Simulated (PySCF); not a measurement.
# [BH4]− (SMILES [H][B-]([H])([H])[H]): CCSD(T)/STO-6G

What is the vertical ionisation energy of [BH4]− at CCSD(T)/STO-6G? 

The results are computed with PySCF 2.14.0.

10 further runs of the same task are left out: 1 that didn't finish, 9 set aside as unsound or not needed.

## (1) Starting point

The species is [BH4]− (5 atoms), meant as a singlet with charge -1. SMILES: `[H][B-]([H])([H])[H]`. The shape is that of a GFN2-xTB optimisation.

Bond lengths: B1–H2 1.229 Å, B1–H3 1.229 Å, B1–H4 1.229 Å, B1–H5 1.229 Å. Angles: H2–B1–H3 109.5°, H2–B1–H4 109.5°, H2–B1–H5 109.5°, H3–B1–H4 109.5°, H3–B1–H5 109.5°, H4–B1–H5 109.5°.

## (2) A single-point energy at CCSD(T)/STO-6G

Input file run.py:

```python
# [BH4]-
from pyscf import gto, cc

mol = gto.M(
    atom='''
B    0.000000  -0.000190  -0.000050
H    0.011880  -0.020580   1.229120
H    1.154650   0.011840  -0.420810
H   -0.587600   1.007810  -0.387560
H   -0.578930  -0.998880  -0.420690
''',
    verbose=3,
    max_memory=1860,
    charge=-1,
    basis='sto-6g',
    spin=0,
)

mf = mol.RHF()
mf.conv_tol = 1e-10
mf.kernel()
if not mf.converged:
    mf = mf.newton().run(mf.mo_coeff, mf.mo_occ)

mycc = cc.CCSD(mf, frozen=1)
mycc.kernel()
e_t = mycc.ccsd_t()
etot = mycc.e_tot + e_t
print('Final energy', etot)
```

The run is started by

```console
$ OMP_NUM_THREADS=1 python run.py
```

What it wrote:

```text
converged SCF energy = -26.812694926634
E(CCSD) = -26.88144865155678  E_corr = -0.06875372492279049
CCSD(T) correction = -0.000208114241886379
Final energy -26.88165676579867
```

Run time: 0.6 s. Hardware: 1 thread of Arm Neoverse V2, shared host; peak memory 0.12 GiB.

## (3) Doublet neutral BH4, same level

Input file calc.py:

```python
from pyscf import gto, scf, cc

mol = gto.Mole()
mol.atom = [
    ('B', (0.000000, -0.000190, -0.000050)),
    ('H', (0.011880, -0.020580, 1.229120)),
    ('H', (1.154650, 0.011840, -0.420810)),
    ('H', (-0.587600, 1.007810, -0.387560)),
    ('H', (-0.578930, -0.998880, -0.420690)),
]
mol.verbose = 4
mol.basis = 'sto-6g'
mol.spin = 1
mol.max_memory = 1860
mol.build()

myscf = scf.UHF(mol)
myscf.conv_tol = 1e-10
myscf.kernel()
if not myscf.converged:
    myscf = myscf.newton().run(myscf.mo_coeff, myscf.mo_occ)

mycc = cc.CCSD(myscf, frozen=1)
mycc.kernel()
e_t = mycc.ccsd_t()
energy = mycc.e_tot + e_t
print('E(%s) = %.9f' % ('CCSD(T)', energy))
```

The run is started by

```console
$ OMP_NUM_THREADS=1 python calc.py
```

What it wrote:

```text
PySCF version 2.14.0

[INPUT] num. atoms = 5
[INPUT] num. electrons = 9
[INPUT] charge = 0
[INPUT] spin (= nelec alpha-beta = 2S) = 1
[INPUT] symmetry False subgroup None
[INPUT] Mole.unit = angstrom
[INPUT] Symbol           X                Y                Z      unit          X                Y                Z       unit  Magmom
[INPUT]  1 B      0.000000000000  -0.000190000000  -0.000050000000 AA    0.000000000000  -0.000359047964  -0.000094486306 Bohr   0.0
[INPUT]  2 H      0.011880000000  -0.020580000000   1.229120000000 AA    0.022449946360  -0.038890563644   2.322700174225 Bohr   0.0
[INPUT]  3 H      1.154650000000   0.011840000000  -0.420810000000 AA    2.181972269729   0.022374357315  -0.795215650478 Bohr   0.0
[INPUT]  4 H     -0.587600000000   1.007810000000  -0.387560000000 AA   -1.110403070794   1.904484885598  -0.732382256836 Bohr   0.0
[INPUT]  5 H     -0.578930000000  -0.998880000000  -0.420690000000 AA   -1.094019145294  -1.887609631306  -0.794988883343 Bohr   0.0

nuclear repulsion = 10.192673180449
number of shells = 7
number of NR pGTOs = 54
number of NR cGTOs = 9
basis = sto-6g
ecp = {}

[... 19 lines left out ...]
WARN: beta  nocc = 4  HOMO -0.309164379017338 >= LUMO -0.309109135447235
[... 74 lines left out ...]
converged SCF energy = -26.7555234703696  <S^2> = 0.75699976  2S+1 = 2.0069875
[... 12 lines left out ...]
Init t2, MP2 energy = -0.042638570649439
[... 16 lines left out ...]
UCCSD converged
[... 2 lines left out ...]
E(CCSD(T)) = -26.820608935
```

Run time: 0.66 s. Hardware: 1 thread of Arm Neoverse V2, shared host; peak memory 0.1 GiB.

## (4) Summary of results

At CCSD(T)/STO-6G, 1 core orbital frozen:

| quantity | value |
| --- | --- |
| singlet [BH4]−: total energy | -26.88166 Eh |
| singlet [BH4]−: HOMO energy (Hartree–Fock orbitals) | -2.28 eV |
| singlet [BH4]−: LUMO energy (Hartree–Fock orbitals) | 28.38 eV |
| singlet [BH4]−: HOMO–LUMO gap (to an unbound level, set by the basis) | 30.65 eV |
| singlet [BH4]−: correlation energy (1 core orbital frozen) | -69.0 mEh |
| singlet [BH4]−: (T) correction | -0.21 mEh |
| singlet [BH4]−: T1 diagnostic | 0.005 |
| doublet neutral BH4: total energy | -26.82061 Eh |
| doublet neutral BH4: dipole moment (Hartree–Fock density) | 1.79 D |
| doublet neutral BH4: HOMO energy (Hartree–Fock orbitals) (highest over α and β) | -11.11 eV |
| doublet neutral BH4: LUMO energy (Hartree–Fock orbitals) (lowest over α and β) | -0.81 eV |
| doublet neutral BH4: correlation energy (1 core orbital frozen) | -65.1 mEh |
| doublet neutral BH4: (T) correction | -0.44 mEh |
| doublet neutral BH4: ⟨S²⟩ of the reference determinant | 0.757 |
| doublet neutral BH4: T1 diagnostic | 0.014 |
| vertical detachment energy (to the doublet neutral) | 1.661 eV |

Removing an electron at fixed nuclei costs 1.66 eV (160 kJ/mol). In a minimal basis such a difference can be off by several eV, whatever the method. The triples (singlet [BH4]−) make up 0.3 % of the correlation energy. The triples (doublet neutral BH4) make up 0.7 % of the correlation energy.
